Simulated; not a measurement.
1T (CdI2-type) SnSe₂ was calculated with LDA (plane waves, PAW).

Rigid layers of the crystal as relaxed at this level are moved apart or together:

```json
[
 {"run": "1", "k mesh": "12×12×6", "layer repeat (Å)": "5.84", "energy against free layers (meV/Å²)": "-13.55", "gap on the mesh (eV)": "0.104"},
 {"run": "2", "k mesh": "12×12×6", "layer repeat (Å)": "5.99", "energy against free layers (meV/Å²)": "-13.43", "gap on the mesh (eV)": "0.284"},
 {"run": "3", "k mesh": "12×12×6", "layer repeat (Å)": "6.14", "energy against free layers (meV/Å²)": "-12.70", "gap on the mesh (eV)": "0.457"},
 {"run": "4", "k mesh": "12×12×6", "layer repeat (Å)": "6.34", "energy against free layers (meV/Å²)": "-11.20", "gap on the mesh (eV)": "0.542"},
 {"run": "5", "k mesh": "12×12×6", "layer repeat (Å)": "6.64", "energy against free layers (meV/Å²)": "-8.56", "gap on the mesh (eV)": "0.566"},
 {"run": "6", "k mesh": "12×12×6", "layer repeat (Å)": "7.14", "energy against free layers (meV/Å²)": "-4.74", "gap on the mesh (eV)": "0.601"},
 {"run": "7", "k mesh": "12×12×4", "layer repeat (Å)": "8.14", "energy against free layers (meV/Å²)": "-1.02", "gap on the mesh (eV)": "0.675"},
 {"run": "8", "k mesh": "12×12×4", "layer repeat (Å)": "10.14", "energy against free layers (meV/Å²)": "0.04", "gap on the mesh (eV)": "0.705"}
]
```

The lowest energy of these points lies at a layer repeat of 5.84 Å, the shortest one run. The stress across the layers changes sign between 5.84 and 5.99 Å, so the minimum of the curve lies between these two.

Spin–orbit coupling is not included.

Note: LDA has no dispersion term either, though it tends to give short spacings of layers, chains or molecules.
